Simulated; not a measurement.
Born–Oppenheimer molecular dynamics of BH6P (8 atoms, charge 0, multiplicity 1). It starts at the highest image of a converged band. Of that band: The profile has 2 maxima (images 2, 4) with wells between them (image 3): this band takes more than one step, which may be the mechanism or a detour left from its start path. A vibrational analysis at the climbing image gives one clearly imaginary mode, 633i cm⁻¹: a first-order saddle point.

Theory: RKS PBE-D4/def2-mTZVP.

- ensemble: NVE (velocity Verlet)
- time step: 0.5 fs
- steps asked: 200
- starting velocities drawn for: 300 K
- seed: 11644

First frame:

```xyz
8
Properties=species:S:1:pos:R:3
B -0.063 -0.291 0.186
H 0.102 0.500 1.146
H 0.845 -0.163 -0.579
H -1.230 -0.192 -0.071
P -0.104 -2.366 0.855
H -0.170 -2.630 -0.550
H 1.315 -2.587 0.892
H 0.203 -0.693 1.364
```

(1) What does the run give?

(2) What happens to the structure?

(3) How do temperature and energy run in time?

Results:

(1) All steps were run.

```yaml
steps_done: 200
time_covered: 100 fs
mean_temperature_over_the_second_half: 369 K
spread_of_the_potential_energy_over_the_second_half: 4.9 meV per atom
mean_potential_energy_of_the_second_half_above_the_start: -6.6 meV per atom
```

The conserved energy stayed within 0.15 meV per atom of its start (net change 0.056 meV per atom), so the integration is sound. A run of 0.1 ps of so small a system gives no equilibrium averages. The orbitals stay closed-shell, which can raise the energy where a bond breaks towards radicals; this wasn't checked here.

(2) Between its relaxed ends the band would form B1–P5, H2–H8 and break B1–H2, P5–H8. These pairs go: B1–P5 2.18 → 3.95 Å, H2–H8 1.22 → 3.03 Å, B1–H2 1.25 → 1.23 Å, P5–H8 1.78 → 1.46 Å. In the last frame they stand as before the step (other bonds may differ from the relaxed reactants and products). Also parted: B1–H8 1.27 → 2.70 Å. It ends as BH3 + H3P. Pairs count as bonded within 1.25 times the sum of covalent radii (0.12 Å more for H–H). The details hang on the random start.

(3) 
```tsv
time (fs)	T (K)	potential energy less start (eV)	conserved less start (meV/atom)
0.0	300	0.000	0.00
3.0	186	0.090	0.14
6.0	254	0.036	0.02
9.0	191	0.086	0.12
12.0	297	0.003	0.05
15.0	352	-0.040	0.07
18.0	393	-0.072	0.06
21.0	414	-0.088	0.06
24.0	403	-0.080	0.09
27.0	456	-0.120	0.04
30.0	403	-0.079	0.10
33.0	427	-0.098	0.03
36.0	358	-0.044	0.12
39.0	429	-0.100	0.04
42.0	432	-0.102	0.08
45.0	466	-0.128	0.04
48.0	407	-0.082	0.10
51.0	417	-0.090	0.06
54.0	412	-0.086	0.08
57.0	459	-0.123	0.05
60.0	425	-0.096	0.08
63.0	398	-0.076	0.06
66.0	371	-0.054	0.08
69.0	395	-0.073	0.07
72.0	415	-0.089	0.05
75.0	384	-0.065	0.06
78.0	347	-0.036	0.08
81.0	326	-0.020	0.08
84.0	350	-0.039	0.05
87.0	362	-0.048	0.06
90.0	331	-0.024	0.07
93.0	279	0.017	0.09
96.0	307	-0.005	0.04
99.0	287	0.011	0.11
```

Run time: 3.8 min on 1 thread of Arm Neoverse V2, on a shared host, peak memory 0.096 GiB.
